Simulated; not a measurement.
**CH₇OSi radical: a reaction over two bond lengths**

How does the energy of the system CH₆OSi + H, spin multiplicity 2 change over two coordinates at once? A grid of runs gives the map.

The runs use an electronic-structure code; UKS B3LYP-D4/def2-SVP.

**1. Reference run: CH7OSi radical, relaxed**

The input, input.yaml:

```yaml
crystal:
  periodic: [false, false, false]
  atoms:
    - { symbol: H, position_ang: [-0.304435, 0.791344, -1.538815] }
    - { symbol: C, position_ang: [0.219442, -0.441628, -1.13339] }
    - { symbol: O, position_ang: [-0.370654, -0.84573, 0.039869] }
    - { symbol: Si, position_ang: [-0.086513, -0.108567, 1.541499] }
    - { symbol: H, position_ang: [-0.68479, 1.661055, -1.781007] }
    - { symbol: H, position_ang: [-0.051263, -1.103213, -1.979652] }
    - { symbol: H, position_ang: [1.308465, -0.214675, -1.07447] }
    - { symbol: H, position_ang: [-0.676796, 1.275102, 1.580727] }
    - { symbol: H, position_ang: [1.397844, -0.022145, 1.793808] }
    - { symbol: H, position_ang: [-0.7514, -0.991444, 2.55143] }
magnetization:
  spin_polarized: true
  initial_magnetization: 1
basis:
  gaussian: { orbitals: def2-SVP }
hamiltonian:
  xc: { name: B3LYP }
  dispersion: d4
output:
  forces: true
relax:
  f_tol: 0.02
  max_steps: 120
  constraints: [{ distance: [0, 4] }, { distance: [0, 1] }]
  escape_saddle: false
```

Command:

```sh
$ dft run input.yaml --threads 1 --pin off --max-ram 2560MiB --backend cpu --events-out ev --progress --plain --runs-dir out
```

The log of the run:

```text
Warning: RAYON_NUM_THREADS=1 ignored (pool sized by the plan → 1); use --threads N
The last accepted step is kept in <dir> (removed where the run ends without a failure and the disk answers)
Engine: dft, x86_64-unknown-linux-gnu
Functional definition: B3LYP
  parameter a0 = 0.2
  parameter ax = 0.72
  parameter ac = 0.81
  exchange = (1 - a0 - ax)*slater_x + ax*b88_x + a0*exact_x
  correlation = (1 - ac)*vwn_rpa_c + ac*lyp_c
863 factors; integrals over basis functions are off by at most 4.5e-4 eV
mean field evaluation 1: about -11065.6578 eV, gradient 2.9e1 eV
mean field evaluation 2: about -11059.0673 eV, gradient 5.0e1 eV
mean field evaluation 4: about -11069.0718 eV, gradient 2.7e0 eV
mean field evaluation 8: about -11069.1151 eV, gradient 9.7e-2 eV
mean field evaluation 16: about -11069.1152 eV, gradient 3.8e-5 eV
mean field -11069.11523912 eV, -406.7824821218 hartree, gradient 3.8e-5 eV, S^2 0.758280; 0 other end points of the search recorded, 0 dependent functions left out
the calculation of the forces begins
reference -11069.11550453 eV, -406.7824918754 hartree; 18, 17 occupied and 63, 64 virtual orbitals, 863 factors
relax step   1: F+E_penalty+E_count = -11069.37133141 eV  Δ(F+E_penalty+E_count) = +0.000e0 eV  max|allowed force component| = 2.827e-1 eV/Å  Δτ_max = 0.0000 Å  (27 SCF iters, accepted)
  distance H 0 - H 4 held at 0.979655 Å   reaction = +3.9610e-1 eV/Å
  distance H 0 - C 1 held at 1.399656 Å   reaction = -1.1462e-1 eV/Å
these checks for a lower state are left out or cut short: starts, cluster_reference, orbital_swaps, neighbouring_geometries, increment
863 factors; integrals over basis functions are off by at most 4.4e-4 eV
mean field -11069.12559803 eV, -406.7828628050 hartree, gradient 4.7e-5 eV, S^2 0.758262; 0 other end points of the search recorded, 0 dependent functions left out
the calculation of the forces begins
reference -11069.12586287 eV, -406.7828725374 hartree; 18, 17 occupied and 63, 64 virtual orbitals, 863 factors
relax step   2: F+E_penalty+E_count = -11069.38196254 eV  Δ(F+E_penalty+E_count) = -1.063e-2 eV  max|allowed force component| = 1.635e-1 eV/Å  Δτ_max = 0.0149 Å  (27 SCF iters, accepted)
  distance H 0 - H 4 held at 0.979655 Å   reaction = +4.2050e-1 eV/Å
  distance H 0 - C 1 held at 1.399656 Å   reaction = -6.2683e-2 eV/Å
these checks for a lower state are left out or cut short: starts, cluster_reference, orbital_swaps, neighbouring_geometries, increment
863 factors; integrals over basis functions are off by at most 4.3e-4 eV
mean field -11069.12715906 eV, -406.7829201714 hartree, gradient 1.7e-5 eV, S^2 0.758265; 0 other end points of the search recorded, 0 dependent functions left out
the calculation of the forces begins
reference -11069.12742375 eV, -406.7829298986 hartree; 18, 17 occupied and 63, 64 virtual orbitals, 863 factors
relax step   3: F+E_penalty+E_count = -11069.38371914 eV  Δ(F+E_penalty+E_count) = -1.757e-3 eV  max|allowed force component| = 5.640e-2 eV/Å  Δτ_max = 0.0074 Å  (25 SCF iters, accepted)
  distance H 0 - H 4 held at 0.979655 Å   reaction = +4.5153e-1 eV/Å
  distance H 0 - C 1 held at 1.399656 Å   reaction = -1.6312e-2 eV/Å
these checks for a lower state are left out or cut short: starts, cluster_reference, orbital_swaps, neighbouring_geometries, increment
863 factors; integrals over basis functions are off by at most 4.3e-4 eV
mean field evaluation 32: about -11069.1278 eV, gradient 1.2e-3 eV
mean field -11069.12777519 eV, -406.7829428141 hartree, gradient 6.2e-6 eV, S^2 0.758265; 0 other end points of the search recorded, 0 dependent functions left out
the calculation of the forces begins
reference -11069.12804013 eV, -406.7829525504 hartree; 18, 17 occupied and 63, 64 virtual orbitals, 863 factors
relax step   4: F+E_penalty+E_count = -11069.38419576 eV  Δ(F+E_penalty+E_count) = -4.766e-4 eV  max|allowed force component| = 3.391e-2 eV/Å  Δτ_max = 0.0127 Å  (25 SCF iters, accepted)
  distance H 0 - H 4 held at 0.979655 Å   reaction = +4.5420e-1 eV/Å
  distance H 0 - C 1 held at 1.399656 Å   reaction = -9.9474e-3 eV/Å
these checks for a lower state are left out or cut short: starts, cluster_reference, orbital_swaps, neighbouring_geometries, increment
863 factors; integrals over basis functions are off by at most 4.3e-4 eV
mean field -11069.12818324 eV, -406.7829578096 hartree, gradient 1.9e-5 eV, S^2 0.758262; 0 other end points of the search recorded, 0 dependent functions left out
the calculation of the forces begins
reference -11069.12844855 eV, -406.7829675595 hartree; 18, 17 occupied and 63, 64 virtual orbitals, 863 factors
relax step   5: F+E_penalty+E_count = -11069.38434009 eV  Δ(F+E_penalty+E_count) = -1.443e-4 eV  max|allowed force component| = 2.250e-2 eV/Å  Δτ_max = 0.0116 Å  (24 SCF iters, accepted)
  distance H 0 - H 4 held at 0.979655 Å   reaction = +4.5214e-1 eV/Å
  distance H 0 - C 1 held at 1.399656 Å   reaction = -1.0677e-2 eV/Å
these checks for a lower state are left out or cut short: starts, cluster_reference, orbital_swaps, neighbouring_geometries, increment
863 factors; integrals over basis functions are off by at most 4.3e-4 eV
mean field -11069.12817356 eV, -406.7829574539 hartree, gradient 3.4e-5 eV, S^2 0.758264; 0 other end points of the search recorded, 0 dependent functions left out
the calculation of the forces begins
reference -11069.12843884 eV, -406.7829672026 hartree; 18, 17 occupied and 63, 64 virtual orbitals, 863 factors
relax step   6: F+E_penalty+E_count = -11069.38436864 eV  Δ(F+E_penalty+E_count) = -2.855e-5 eV  max|allowed force component| = 1.166e-3 eV/Å  Δτ_max = 0.0027 Å  (21 SCF iters, accepted)
  distance H 0 - H 4 held at 0.979655 Å   reaction = +4.5400e-1 eV/Å
  distance H 0 - C 1 held at 1.399656 Å   reaction = -7.7328e-3 eV/Å
863 factors; integrals over basis functions are off by at most 4.3e-4 eV
mean field -11069.12817356 eV, -406.7829574539 hartree, gradient 3.4e-5 eV, S^2 0.758264; 1 other end points of the search recorded, 0 dependent functions left out
the calculation of the forces begins
reference -11069.12843884 eV, -406.7829672026 hartree; 18, 17 occupied and 63, 64 virtual orbitals, 863 factors
Total energy: -11069.38463391 eV, -406.7923821979 hartree
Atom 0 at    -0.303236     0.790228    -1.538188 Å, force    -0.178734     0.411024    -0.109804 eV/Å
Atom 1 at     0.223782    -0.443085    -1.137904 Å, force     0.001746    -0.007943     0.001351 eV/Å
Atom 2 at    -0.342267    -0.829611     0.046590 Å, force     0.000628     0.000335    -0.000960 eV/Å
Atom 3 at    -0.086568    -0.107835     1.543636 Å, force    -0.000486     0.000331     0.000084 eV/Å
Atom 4 at    -0.684432     1.661703    -1.772592 Å, force     0.176532    -0.404248     0.108547 eV/Å
Atom 5 at    -0.066070    -1.102243    -1.968004 Å, force     0.000111     0.000633     0.000511 eV/Å
Atom 6 at     1.306238    -0.226046    -1.100666 Å, force    -0.000232    -0.000208     0.000284 eV/Å
Atom 7 at    -0.676389     1.260368     1.577500 Å, force    -0.000121     0.000236    -0.000316 eV/Å
Atom 8 at     1.379698    -0.016687     1.812702 Å, force     0.000378     0.000324     0.000156 eV/Å
Atom 9 at    -0.750855    -0.986692     2.536927 Å, force     0.000178    -0.000484     0.000147 eV/Å
Dipole moment:     0.200164    -0.080732     0.116937 e Å
```

It took 13 s on 1 thread of AMD EPYC 9R45 (Zen 5), shared host; peak memory 0.22 GiB.

Step by step:

```
step  energy from step 1 (eV)  largest force component (eV/Å)
   1                   0.0000                          0.2827
   2                  -0.0106                          0.1635
   3                  -0.0124                          0.0564
   4                  -0.0129                          0.0339
   5                  -0.0130                          0.0225
   6                  -0.0130                          0.0012
```

Distances of close pairs at the start and the end, largest changes first:

| bond | before (Å) | after (Å) | change (Å) |
| --- | --- | --- | --- |
| O3–Si4 | 1.697 | 1.682 | -0.015 |
| Si4–H9 | 1.508 | 1.494 | -0.015 |
| Si4–H8 | 1.505 | 1.490 | -0.015 |
| Si4–H10 | 1.497 | 1.483 | -0.014 |
| C2–H7 | 1.114 | 1.105 | -0.009 |
| C2–H6 | 1.108 | 1.099 | -0.009 |
| C2–O3 | 1.374 | 1.369 | -0.006 |

**2. The grid**

- distance H1–H5 (bond that forms): 8 values from 0.666 to 1.866 Å
- distance H1–C2 (bond that breaks): 8 values from 0.963 to 2.163 Å

Relaxed at each point: all other coordinates. Energies count from a guessed transition structure relaxed with its forming and breaking bonds held. Points are written as (first, second).

Of the runs on the grid, 3 are shown in the steps below; the others differ only in the two coordinates.

**3. The run at (0.917 Å, 2.163 Å)**

The input, input.yaml:

```yaml
crystal:
  periodic: [false, false, false]
  atoms:
    - { symbol: H, position_ang: [-0.464074, 1.148264, -1.699308] }
    - { symbol: C, position_ang: [0.362487, -0.73995, -1.043554] }
    - { symbol: O, position_ang: [-0.328544, -0.928879, 0.104282] }
    - { symbol: Si, position_ang: [-0.070433, -0.139178, 1.571989] }
    - { symbol: H, position_ang: [-0.815532, 1.966381, -1.918512] }
    - { symbol: H, position_ang: [-0.026751, -1.231088, -1.940514] }
    - { symbol: H, position_ang: [1.355866, -0.269454, -1.037129] }
    - { symbol: H, position_ang: [-0.649881, 1.231918, 1.535347] }
    - { symbol: H, position_ang: [1.394806, -0.058625, 1.84507] }
    - { symbol: H, position_ang: [-0.758046, -0.979293, 2.582328] }
magnetization:
  spin_polarized: true
  initial_magnetization: 1
basis:
  gaussian: { orbitals: def2-SVP }
hamiltonian:
  xc: { name: B3LYP }
  dispersion: d4
output:
  forces: true
relax:
  f_tol: 0.015
  max_steps: 60
  escape_saddle: false
  constraints: [{ distance: [0, 4] }, { distance: [0, 1] }]
```

Command:

```sh
$ dft run input.yaml --threads 1 --pin off --max-ram 2560MiB --backend cpu --events-out ev --progress --plain --runs-dir out
```

The log of the run:

```text
Warning: RAYON_NUM_THREADS=1 ignored (pool sized by the plan → 1); use --threads N
[... 8 set-up lines as earlier in the session ...]
863 factors; integrals over basis functions are off by at most 3.2e-4 eV
mean field evaluation 1: about -11066.2233 eV, gradient 2.7e1 eV
mean field evaluation 2: about -11062.1377 eV, gradient 4.3e1 eV
mean field evaluation 4: about -11069.2302 eV, gradient 2.2e0 eV
mean field evaluation 8: about -11069.2617 eV, gradient 6.5e-2 eV
mean field evaluation 16: about -11069.2618 eV, gradient 6.8e-5 eV
mean field -11069.26178778 eV, -406.7878676858 hartree, gradient 2.2e-5 eV, S^2 0.754218; 0 other end points of the search recorded, 0 dependent functions left out
the calculation of the forces begins
reference -11069.26204678 eV, -406.7878772038 hartree; 18, 17 occupied and 63, 64 virtual orbitals, 863 factors
relax step   1: F+E_penalty+E_count = -11069.51784887 eV  Δ(F+E_penalty+E_count) = +0.000e0 eV  max|allowed force component| = 2.046e-1 eV/Å  Δτ_max = 0.0000 Å  (29 SCF iters, accepted)
  distance H 0 - H 4 held at 0.917000 Å   reaction = +3.1235e0 eV/Å
  distance H 0 - C 1 held at 2.163000 Å   reaction = +1.0757e-1 eV/Å
these checks for a lower state are left out or cut short: starts, cluster_reference, orbital_swaps, neighbouring_geometries, increment
863 factors; integrals over basis functions are off by at most 3.3e-4 eV
mean field -11069.28614757 eV, -406.7887628915 hartree, gradient 2.2e-5 eV, S^2 0.753922; 0 other end points of the search recorded, 0 dependent functions left out
the calculation of the forces begins
reference -11069.28640736 eV, -406.7887724387 hartree; 18, 17 occupied and 63, 64 virtual orbitals, 863 factors
relax step   2: F+E_penalty+E_count = -11069.53921852 eV  Δ(F+E_penalty+E_count) = -2.137e-2 eV  max|allowed force component| = 3.476e-1 eV/Å  Δτ_max = 0.1077 Å  (31 SCF iters, accepted)
  distance H 0 - H 4 held at 0.917000 Å   reaction = +2.9325e0 eV/Å
  distance H 0 - C 1 held at 2.163000 Å   reaction = -1.4723e-1 eV/Å
these checks for a lower state are left out or cut short: starts, cluster_reference, orbital_swaps, neighbouring_geometries, increment
863 factors; integrals over basis functions are off by at most 3.3e-4 eV
mean field -11069.29034341 eV, -406.7889170858 hartree, gradient 8.8e-5 eV, S^2 0.753933; 0 other end points of the search recorded, 0 dependent functions left out
the calculation of the forces begins
reference -11069.29060298 eV, -406.7889266247 hartree; 18, 17 occupied and 63, 64 virtual orbitals, 863 factors
relax step   3: F+E_penalty+E_count = -11069.54384579 eV  Δ(F+E_penalty+E_count) = -4.627e-3 eV  max|allowed force component| = 3.069e-2 eV/Å  Δτ_max = 0.0238 Å  (28 SCF iters, accepted)
  distance H 0 - H 4 held at 0.917000 Å   reaction = +2.9839e0 eV/Å
  distance H 0 - C 1 held at 2.163000 Å   reaction = -4.8653e-2 eV/Å
these checks for a lower state are left out or cut short: starts, cluster_reference, orbital_swaps, neighbouring_geometries, increment
863 factors; integrals over basis functions are off by at most 3.3e-4 eV
mean field evaluation 32: about -11069.2900 eV, gradient 2.7e-1 eV
mean field -11069.29066366 eV, -406.7889288547 hartree, gradient 1.2e-5 eV, S^2 0.753948; 0 other end points of the search recorded, 0 dependent functions left out
the calculation of the forces begins
reference -11069.29092301 eV, -406.7889383858 hartree; 18, 17 occupied and 63, 64 virtual orbitals, 863 factors
relax step   4: F+E_penalty+E_count = -11069.54414969 eV  Δ(F+E_penalty+E_count) = -3.039e-4 eV  max|allowed force component| = 1.690e-2 eV/Å  Δτ_max = 0.0089 Å  (26 SCF iters, accepted)
  distance H 0 - H 4 held at 0.917000 Å   reaction = +2.9849e0 eV/Å
  distance H 0 - C 1 held at 2.163000 Å   reaction = -4.7250e-2 eV/Å
these checks for a lower state are left out or cut short: starts, cluster_reference, orbital_swaps, neighbouring_geometries, increment
863 factors; integrals over basis functions are off by at most 3.3e-4 eV
mean field -11069.29003903 eV, -406.7889059002 hartree, gradient 8.7e-5 eV, S^2 0.753970; 0 other end points of the search recorded, 0 dependent functions left out
the calculation of the forces begins
reference -11069.29029726 eV, -406.7889153898 hartree; 18, 17 occupied and 63, 64 virtual orbitals, 863 factors
relax step   5: F+E_penalty+E_count = -11069.54372386 eV  Δ(F+E_penalty+E_count) = +4.258e-4 eV  max|allowed force component| = 1.237e-1 eV/Å  Δτ_max = 0.0375 Å  (27 SCF iters, rejected (line search))
  distance H 0 - H 4 held at 0.917000 Å   reaction = +2.9615e0 eV/Å
  distance H 0 - C 1 held at 2.163000 Å   reaction = -9.3560e-2 eV/Å
these checks for a lower state are left out or cut short: starts, cluster_reference, orbital_swaps, neighbouring_geometries, increment
863 factors; integrals over basis functions are off by at most 3.3e-4 eV
mean field -11069.29079154 eV, -406.7889335543 hartree, gradient 8.6e-5 eV, S^2 0.753955; 0 other end points of the search recorded, 0 dependent functions left out
the calculation of the forces begins
reference -11069.29105026 eV, -406.7889430623 hartree; 18, 17 occupied and 63, 64 virtual orbitals, 863 factors
relax step   6: F+E_penalty+E_count = -11069.54445149 eV  Δ(F+E_penalty+E_count) = -3.018e-4 eV  max|allowed force component| = 4.696e-3 eV/Å  Δτ_max = 0.0180 Å  (28 SCF iters, accepted)
  distance H 0 - H 4 held at 0.917000 Å   reaction = +2.9790e0 eV/Å
  distance H 0 - C 1 held at 2.163000 Å   reaction = -5.8128e-2 eV/Å
863 factors; integrals over basis functions are off by at most 3.3e-4 eV
mean field evaluation 64: about -11069.2908 eV, gradient 7.0e-5 eV
mean field -11069.29079154 eV, -406.7889335543 hartree, gradient 8.6e-5 eV, S^2 0.753955; 1 other end points of the search recorded, 0 dependent functions left out
the calculation of the forces begins
reference -11069.29105026 eV, -406.7889430623 hartree; 18, 17 occupied and 63, 64 virtual orbitals, 863 factors
Total energy: -11069.54471022 eV, -406.7982648936 hartree
Atom 0 at    -0.488595     1.202636    -1.727303 Å, force    -1.153605     2.701870    -0.769668 eV/Å
Atom 1 at     0.329178    -0.683361    -1.054374 Å, force     0.018359    -0.050438     0.022750 eV/Å
Atom 2 at    -0.305203    -0.956185     0.108437 Å, force     0.002954     0.000399     0.002777 eV/Å
Atom 3 at    -0.065386    -0.157833     1.573828 Å, force     0.001434    -0.000905     0.004408 eV/Å
Atom 4 at    -0.836438     2.019105    -1.958109 Å, force     1.130506    -2.651827     0.750974 eV/Å
Atom 5 at     0.006012    -1.286416    -1.907294 Å, force     0.002420     0.004048     0.000800 eV/Å
Atom 6 at     1.358510    -0.302681    -1.013457 Å, force    -0.000620    -0.001640    -0.004696 eV/Å
Atom 7 at    -0.638642     1.215703     1.521699 Å, force     0.001016    -0.002664    -0.004259 eV/Å
Atom 8 at     1.397746    -0.074635     1.857518 Å, force     0.000191     0.000282     0.000118 eV/Å
Atom 9 at    -0.757284    -0.976236     2.599055 Å, force    -0.002656     0.000873    -0.003204 eV/Å
Dipole moment:     0.171373    -0.021189     0.154211 e Å
```

Run time: 13 s. Hardware: 1 thread of AMD EPYC 9R45 (Zen 5), shared host; peak memory 0.22 GiB.

The steps of the relaxation:

```
step  energy from step 1 (eV)  largest force component (eV/Å)
   1                   0.0000                          0.2046
   2                  -0.0214                          0.3476
   3                  -0.0260                          0.0307
   4                  -0.0263                          0.0169
   5                  -0.0259                          0.1237
   6                  -0.0266                          0.0047
```

Distances of close pairs at the start and the end, largest changes first:

| bond | before (Å) | after (Å) | change (Å) |
| --- | --- | --- | --- |
| C2–H7 | 1.099 | 1.098 | -0.001 |
| C2–H6 | 1.094 | 1.093 | -0.001 |
| C2–O3 | 1.353 | 1.352 | -0.001 |
| O3–Si4 | 1.687 | 1.686 | -0.001 |
| Si4–H8 | 1.489 | 1.489 | +0.000 |
| Si4–H10 | 1.483 | 1.483 | +0.000 |
| Si4–H9 | 1.493 | 1.493 | +0.000 |

Energy on the map's scale: −15 kJ/mol.

[end of part 1 of 2]
